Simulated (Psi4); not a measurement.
**CH2ClN (SMILES [H]/N=C/Cl): levels of theory compared**

Wanted: a comparison of 3 runs (BHLYP/aug-cc-pVDZ, CAM-B3LYP/aug-cc-pVDZ, M06-2X/aug-cc-pVDZ) of CH2ClN. 

The results are computed with Psi4 1.11.

1 further run of the same task is left out (set aside as unsound or not needed).

## 1. The molecule

CH2ClN: 5 atoms, total charge 0, spin state singlet. As SMILES, `[H]/N=C/Cl`. One bond was lengthened or shortened from a relaxed shape.

Bond lengths: N1–C2 1.247 Å, C2–Cl3 1.729 Å, N1–H4 1.172 Å, C2–H5 1.091 Å. Angles: N1–C2–Cl3 121.0°, N1–C2–H5 128.0°, Cl3–C2–H5 111.0°, C2–N1–H4 110.5°.

## 2. Energy and gradient at BHLYP/aug-cc-pVDZ (run 1)

The input, ch2cln_ase.py:

```python
import numpy as np
from ase.calculators.psi4 import Psi4
from ase import Atoms

mol = Atoms(['N', 'C', 'Cl', 'H', 'H'], positions=[
    [-0.657944, -0.677607, -0.194661],
    [0.337756, -0.023007, 0.174139],
    [1.609956, -0.769507, 1.076539],
    [-1.400600, 0.006400, -0.789200],
    [0.548156, 1.033393, 0.001939],
])
calc = Psi4(atoms=mol, method='bhhlyp', basis='aug-cc-pVDZ', memory='1600MB', num_threads=1, charge=0, multiplicity=1, label='ch2cln', reference='rks')
calc.psi4.set_options({'puream': True, 'e_convergence': 1e-09, 'd_convergence': 1e-08, 'scf_type': 'pk', 'dft_radial_points': 99, 'dft_spherical_points': 590})
mol.calc = calc

forces = mol.get_forces()
print(f'energy: {mol.get_potential_energy():.6f} eV')
print('forces / eV A^-1')
print(np.round(forces, 5))
```

Started as:

```sh
$ python ch2cln_ase.py
```

ch2cln.dat:

```text
[...]
  Running in c1 symmetry.
[...]
  Nuclear repulsion =   89.201770494973402
[...]
  Multiplicity = 1
[...]
  Nalpha       = 16
  Nbeta        = 16
[...]
    Number of basis functions: 91
[...]
   @RKS iter   1:  -554.01517901926911   -2.87991e-01   6.39385e-03 ADIIS/DIIS
[...]
   @RKS iter  12:  -554.18401204079032   -2.27374e-12   2.22908e-09 DIIS
[...]
    Orbital Energies [Eh]
    ---------------------
    Doubly Occupied:
       1A   -102.826588     2A    -14.847701     3A    -10.715549
       4A     -9.904484     5A     -7.555256     6A     -7.548505
       7A     -7.547839     8A     -1.078412     9A     -0.961570
      10A     -0.693379    11A     -0.606950    12A     -0.516250
      13A     -0.467082    14A     -0.391628    15A     -0.368330
      16A     -0.365413
[...]
  @RKS Final Energy:  -554.18401204079032
   => Energetics <=
    Nuclear Repulsion Energy =             89.2017704949734025
    One-Electron Energy =                -938.7982862147041487
    Two-Electron Energy =                 316.6191707379157378
    DFT Exchange-Correlation Energy =     -21.2066670589753699
    Empirical Dispersion Energy =           0.0000000000000000
    VV10 Nonlocal Energy =                  0.0000000000000000
    Total Energy =                       -554.1840120407903214
[...]
  -Total Gradient:
     Atom            X                  Y                   Z
    ------   -----------------  -----------------  -----------------
       1        0.052986243293    -0.043288619687     0.040920451235
       2        0.006655214043    -0.009927334257     0.006365517006
       3       -0.004338807629     0.004078868123    -0.003498631599
       4       -0.056004507473     0.046683622482    -0.043504859654
       5        0.000705422389     0.002451788306    -0.000280063673
[...]
```

On the terminal:

```text
energy: -15080.115080 eV
forces / eV A^-1
[[-2.72466  2.22599 -2.10421]
 [-0.34222  0.51048 -0.32733]
 [ 0.22311 -0.20974  0.17991]
 [ 2.87987 -2.40057  2.23711]
 [-0.03627 -0.12608  0.0144 ]]
```

Run time: 34 s. Hardware: 1 thread of Intel Xeon Platinum 8259CL at 2.50GHz (Skylake/Cascade Lake), shared host; peak memory 0.84 GiB.

## 3. A single-point energy at CAM-B3LYP/aug-cc-pVDZ (run 2)

The input, input.in:

```
memory 1600 mb

molecule {
  0 1
  N     -1.24333397    -1.28049165    -0.36785598
  C      0.63826634    -0.04347693     0.32907502
  Cl     3.04237591    -1.45415748     2.03436387
  H     -2.64675041     0.01209425    -1.49137186
  H      1.03586471     1.95282975     0.00366418
  units bohr
  symmetry c1
  no_reorient
  no_com
}

set basis aug-cc-pVDZ
set puream true
set e_convergence 1e-09
set d_convergence 1e-08
set scf_type pk
set dft_radial_points 99
set dft_spherical_points 590

e_tot, wfn = energy("cam-b3lyp", return_wfn=True)
oeprop(wfn, "MULLIKEN_CHARGES", "QUADRUPOLE", "WIBERG_LOWDIN_INDICES", title="CAM-B3LYP")
print_variables()
```

Started as:

```sh
$ psi4 -n 1 input.in input.out
```

input.out:

```text
[...]
  Running in c1 symmetry.
[...]
  Nuclear repulsion =   89.201770544974821
[...]
  Multiplicity = 1
[...]
  Nalpha       = 16
  Nbeta        = 16
[...]
    Number of basis functions: 91
[...]
   @RKS iter   1:  -554.01575253704902   -2.56814e-01   6.96836e-03 ADIIS/DIIS
[...]
   @RKS iter  12:  -554.21019679125391   -1.25056e-12   2.19804e-09 DIIS
[...]
  @RKS Final Energy:  -554.21019679125391
   => Energetics <=
    Nuclear Repulsion Energy =             89.2017705449748206
    One-Electron Energy =                -938.7729649242597816
    Two-Electron Energy =                 326.4265028630459256
    DFT Exchange-Correlation Energy =     -31.0655052750147114
    Empirical Dispersion Energy =           0.0000000000000000
    VV10 Nonlocal Energy =                  0.0000000000000000
    Total Energy =                       -554.2101967912537930
[...]
 Multipole Moments:
 ------------------------------------------------------------------------------------
     Multipole            Electronic (a.u.)      Nuclear  (a.u.)        Total (a.u.)
 ------------------------------------------------------------------------------------
 L = 1.  Multiply by 2.5417464519 to convert [e a0] to [Debye]
 Dipole X            :        -45.4031618           45.2357650           -0.1673968
 Dipole Y            :         32.9324439          -31.9800563            0.9523876
 Dipole Z            :        -32.8474298           32.4959364           -0.3514934
 Magnitude           :                                                    1.0288885
 L = 2.  Multiply by 1.3450342976 to convert [e a0^2] to [Debye ang]
 Quadrupole XX       :       -197.1018310          178.6966325          -18.4051984
 Quadrupole XY       :         61.4032043          -62.2406835           -0.8374792
[...]
```

It took 28 s on 1 thread of Intel Xeon Platinum 8259CL at 2.50GHz (Skylake/Cascade Lake), shared host; peak memory 0.86 GiB.

## 4. Energy and forces at M06-2X/aug-cc-pVDZ (run 3)

The input, input.inp:

```
memory 1600 mb

molecule mol {
  N
  C 1 1.24737
  Cl 2 1.729185 1 120.99915
  H 1 1.1717 2 110.46377 3 -179.99393
  H 2 1.090826 1 127.98924 4 0.00377
  symmetry c1
}

set {
  basis aug-cc-pVDZ
  reference rks
  puream true
  e_convergence 1e-09
  d_convergence 1e-08
  scf_type pk
  dft_radial_points 99
  dft_spherical_points 590
}

e_tot, wfn = gradient('m06-2x', return_wfn=True)
oeprop(wfn, 'QUADRUPOLE', 'LOWDIN_CHARGES', 'WIBERG_LOWDIN_INDICES', title='M06-2X')
```

Started as:

```sh
$ psi4 -n 1 input.inp input.out
```

input.out:

```text
[...]
  Running in c1 symmetry.
[...]
  Nuclear repulsion =   89.201782040926602
[...]
  Multiplicity = 1
[...]
  Nalpha       = 16
  Nbeta        = 16
[...]
    Number of basis functions: 91
[...]
   @RKS iter   1:  -554.01942352702554   -2.54818e-01   6.35321e-03 DIIS/ADIIS
[...]
   @RKS iter  12:  -554.18619821722586   -4.54747e-13   1.45354e-09 DIIS
[...]
    Orbital Energies [Eh]
    ---------------------
    Doubly Occupied:
       1A   -102.678908     2A    -14.794434     3A    -10.663388
       4A     -9.824836     5A     -7.546052     6A     -7.539699
       7A     -7.539055     8A     -1.057597     9A     -0.943034
      10A     -0.684754    11A     -0.601491    12A     -0.510523
      13A     -0.472188    14A     -0.391800    15A     -0.368548
      16A     -0.366148
[...]
  @RKS Final Energy:  -554.18619821722586
   => Energetics <=
    Nuclear Repulsion Energy =             89.2017820409266022
    One-Electron Energy =                -938.8468794436764711
    Two-Electron Energy =                 315.0713626618007197
    DFT Exchange-Correlation Energy =     -19.6124634762765595
    Empirical Dispersion Energy =           0.0000000000000000
    VV10 Nonlocal Energy =                  0.0000000000000000
    Total Energy =                       -554.1861982172258649
[...]
  -Total Gradient:
     Atom            X                  Y                   Z
    ------   -----------------  -----------------  -----------------
       1       -0.000010683143    -0.065773915096     0.042133677510
       2       -0.000003453147    -0.012716884904    -0.006191875000
       3        0.000002825843     0.008569333918    -0.003218637055
       4        0.000011601493     0.071855780621    -0.030921544901
       5       -0.000000333988    -0.001971340306    -0.001792566104
[...]
```

It took 55 s on 1 thread of Intel Xeon Platinum 8259CL at 2.50GHz (Skylake/Cascade Lake), shared host; peak memory 1 GiB.

## 5. The series

```
run                  level      task  energy (Eh)  dipole moment (D)  HOMO energy (eV)  LUMO energy (eV)  wall time
  1      BHLYP/aug-cc-pVDZ  gradient  -554.184012               2.65             -9.94             -0.08       34 s
  2  CAM-B3LYP/aug-cc-pVDZ    energy  -554.210197               2.62            -10.01              0.03       28 s
  3     M06-2X/aug-cc-pVDZ  gradient  -554.186198               2.62             -9.96             -0.33       55 s
```

## 6. Outcome

```
                       quantity          value
            run 3: total energy  -554.18620 Eh
           run 3: dipole moment         2.62 D
             run 3: HOMO energy       -9.96 eV
             run 3: LUMO energy       -0.33 eV
           run 3: HOMO–LUMO gap        9.64 eV
run 3: largest force on an atom     4.023 eV/Å
```

What this shows: The dipole moment (its size) runs from 2.62 D (CAM-B3LYP/aug-cc-pVDZ) to 2.65 D (BHLYP/aug-cc-pVDZ). The HOMO–LUMO gap runs from 9.64 eV (M06-2X/aug-cc-pVDZ) to 10.05 eV (CAM-B3LYP/aug-cc-pVDZ). Totals of different functionals can't be ranked against each other. All runs together took 1.9 min, the longest 55 s.
